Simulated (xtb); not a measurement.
**GFN2-xTB run of C3H5FN (SMILES C/N=[C]/CF)**

What is the vertical doublet–quartet gap of C3H5FN at GFN2-xTB? 

The calculation is run with xtb 6.7.1.

3 further runs of the same task are left out: 3 set aside as unsound or not needed.

## Step 1: The molecule

C3H5FN: 10 atoms, total charge 0, spin state doublet. SMILES: `C/N=[C]/CF`. The coordinates come from a GFN2-xTB relaxation. This is one conformer, not always the lowest.

Bond lengths: C1–N2 1.426 Å, N2–C3 1.234 Å, C3–C4 1.469 Å, C4–F5 1.379 Å, C1–H6 1.092 Å, C1–H7 1.091 Å, C1–H8 1.092 Å, C4–H9 1.099 Å, C4–H10 1.098 Å. Some angles: C1–N2–C3 129.7°, N2–C3–C4 127.3°, C3–C4–F5 111.0°, N2–C1–H6 111.4°, N2–C1–H7 107.3°, N2–C1–H8 111.3°, C3–C4–H9 111.7°, C3–C4–H10 111.4°, F5–C4–H9 106.1°, F5–C4–H10 106.1°.

## Step 2: Energy and forces at GFN2-xTB

The input, mol.xyz:

```xyz
10
C3H5FN
C      0.766300    -0.664360     1.624890
N      0.259650    -0.499890     0.302040
C     -0.235390     0.495420    -0.233870
C     -0.741570     0.607690    -1.608400
F     -1.249900     1.867000    -1.847240
H      1.590530     0.023910     1.824390
H      1.130310    -1.689040     1.707490
H     -0.014760    -0.503150     2.371260
H     -1.565130    -0.094790    -1.796350
H      0.059960     0.457200    -2.344210
```

Run with:

```console
$ xtb mol.xyz --grad -u 1 --gfn 2 --json -P 1 | tee xtb.out
```

Log (excerpt; [...] marks lines left out):

```text
* xtb version 6.7.1
[...]
          :  # basis functions                  25          :
[...]
          :  # electrons                        29          :
[...]
          :  Hamiltonian                  GFN2-xTB          :
[...]
          :  net charge                          0          :
          :  unpaired electrons                  1          :
[...]
   *** convergence criteria satisfied after 10 iterations ***
[...]
         ::                     SUMMARY                     ::
         :::::::::::::::::::::::::::::::::::::::::::::::::::::
         :: total energy             -16.520906527414 Eh    ::
         :: gradient norm              0.000355145545 Eh/a0 ::
         :: HOMO-LUMO gap              1.829127609698 eV    ::
         ::.................................................::
         :: SCC energy               -16.698330912741 Eh    ::
         :: -> isotropic ES            0.018115628727 Eh    ::
         :: -> anisotropic ES          0.001687123731 Eh    ::
         :: -> anisotropic XC          0.004666283142 Eh    ::
         :: -> dispersion             -0.003965226696 Eh    ::
         :: repulsion energy           0.177424385326 Eh    ::
         :: add. restraining           0.000000000000 Eh    ::
         :: total charge              -0.000000000000 e     ::
         :::::::::::::::::::::::::::::::::::::::::::::::::::::
[...]
        15        1.0000           -0.3030030              -8.2451 (HOMO)
        16                         -0.2357838              -6.4160 (LUMO)
[...]
     #   Z          covCN         q      C6AA      α(0)
     1   6 C        3.696    -0.032    21.323     6.606
     2   7 N        1.823    -0.138    24.769     7.374
     3   6 C        1.905    -0.019    31.606     9.079
     4   6 C        3.612     0.120    19.093     6.308
     5   9 F        0.784    -0.252    11.790     4.056
     6   1 H        0.924     0.060     2.202     2.321
     7   1 H        0.924     0.062     2.170     2.304
     8   1 H        0.924     0.060     2.198     2.319
     9   1 H        0.923     0.070     2.091     2.261
    10   1 H        0.923     0.070     2.086     2.259
[...]
     #   Z sym  total        # sym  WBO       # sym  WBO       # sym  WBO
 ---------------------------------------------------------------------------
     1   6 C    3.976 --     2 N    1.026     7 H    0.976     6 H    0.963
                             8 H    0.963
     2   7 N    3.318 --     3 C    2.198     1 C    1.026
     3   6 C    3.399 --     2 N    2.198     4 C    1.047
     4   6 C    3.909 --     3 C    1.047    10 H    0.942     9 H    0.942
                             5 F    0.932
     5   9 F    0.997 --     4 C    0.932
     6   1 H    0.996 --     1 C    0.963
     7   1 H    0.996 --     1 C    0.976
     8   1 H    0.996 --     1 C    0.963
     9   1 H    0.995 --     4 C    0.942
    10   1 H    0.995 --     4 C    0.942
 ---------------------------------------------------------------------------
[...]
molecular dipole:
                 x           y           z       tot (Debye)
 q only:        0.436      -0.805       0.478
   full:        0.444      -0.897       0.408       2.747
molecular quadrupole (traceless):
[...]
          | TOTAL ENERGY              -16.520906527414 Eh   |
          | GRADIENT NORM               0.000355145545 Eh/α |
          | HOMO-LUMO GAP               1.829127609698 eV   |
           -------------------------------------------------
[...]
```

Standard error:

```text
normal termination of xtb
```

Wall time 0.034 s (1 thread of Intel Xeon 6975P-C (Granite Rapids), shared host).

## Step 3: The quartet: the energy at GFN2-xTB

The input, coord:

```
$coord angs
     0.7663000    -0.6643600     1.6248900  C
     0.2596500    -0.4998900     0.3020400  N
    -0.2353900     0.4954200    -0.2338700  C
    -0.7415700     0.6076900    -1.6084000  C
    -1.2499000     1.8670000    -1.8472400  F
     1.5905300     0.0239100     1.8243900  H
     1.1303100    -1.6890400     1.7074900  H
    -0.0147600    -0.5031500     2.3712600  H
    -1.5651300    -0.0947900    -1.7963500  H
     0.0599600     0.4572000    -2.3442100  H
$end
```

Run with:

```console
$ xtb --uhf 3 --gfn 2 --dipole --cma --parallel 1 -- coord | tee out.txt
```

Log (excerpt; [...] marks lines left out):

```text
* xtb version 6.7.1
[...]
          :  # basis functions                  25          :
[...]
          :  # electrons                        29          :
[...]
          :  Hamiltonian                  GFN2-xTB          :
[...]
          :  net charge                          0          :
          :  unpaired electrons                  3          :
[...]
   *** convergence criteria satisfied after 12 iterations ***
[...]
         ::                     SUMMARY                     ::
         :::::::::::::::::::::::::::::::::::::::::::::::::::::
         :: total energy             -16.306706227005 Eh    ::
         :: gradient norm              0.352792036127 Eh/a0 ::
         :: HOMO-LUMO gap              6.221444441142 eV    ::
         ::.................................................::
         :: SCC energy               -16.484130612331 Eh    ::
         :: -> isotropic ES            0.022211628488 Eh    ::
         :: -> anisotropic ES          0.000512654696 Eh    ::
         :: -> anisotropic XC          0.003459021293 Eh    ::
         :: -> dispersion             -0.003939679737 Eh    ::
         :: repulsion energy           0.177424385326 Eh    ::
         :: add. restraining           0.000000000000 Eh    ::
         :: total charge               0.000000000005 e     ::
         :::::::::::::::::::::::::::::::::::::::::::::::::::::
[...]
        16        1.0000           -0.1959756              -5.3328 (HOMO)
        17                          0.0326583               0.8887 (LUMO)
[...]
     #   Z          covCN         q      C6AA      α(0)
     1   6 C        3.696    -0.030    21.280     6.599
     2   7 N        1.823    -0.145    24.917     7.396
     3   6 C        1.905    -0.129    34.743     9.519
     4   6 C        3.612     0.123    19.034     6.298
     5   9 F        0.784    -0.227    11.521     4.009
     6   1 H        0.924     0.096     1.824     2.112
     7   1 H        0.924     0.063     2.159     2.298
     8   1 H        0.924     0.096     1.818     2.108
     9   1 H        0.923     0.076     2.021     2.223
    10   1 H        0.923     0.077     2.015     2.220
[...]
          | TOTAL ENERGY              -16.306706227005 Eh   |
          | GRADIENT NORM               0.352792036127 Eh/α |
          | HOMO-LUMO GAP               6.221444441142 eV   |
           -------------------------------------------------
[...]
```

Standard error:

```text
normal termination of xtb
```

Run time: 0.03 s. Hardware: 1 thread of Intel Xeon 6975P-C (Granite Rapids), shared host.

## Step 4: What came out

At GFN2-xTB:

| quantity | value |
| --- | --- |
| doublet: total energy | -16.52091 Eh |
| doublet: dipole moment | 2.75 D |
| doublet: HOMO energy (partly filled) | -8.25 eV |
| doublet: LUMO energy | -6.42 eV |
| doublet: dispersion energy | -10.41 kJ/mol |
| doublet: largest force on an atom | 0.012 eV/Å |
| doublet: mean polarisability (D4 model) | 44.9 bohr³ |
| quartet: total energy | -16.30671 Eh |
| quartet: dipole moment | 3.28 D |
| quartet: HOMO energy (partly filled) | -5.33 eV |
| quartet: LUMO energy | 0.89 eV |
| quartet: dispersion energy | -10.34 kJ/mol |
| quartet: mean polarisability (D4 model) | 44.8 bohr³ |
| vertical energy of the quartet above the doublet | 5.829 eV |

What this shows: The method runs without spin polarisation, so open shells lack the exchange term that lowers high spin: such gaps come out too high and can have the wrong sign. At this shape the quartet lies 5.83 eV (562 kJ/mol) above the doublet.
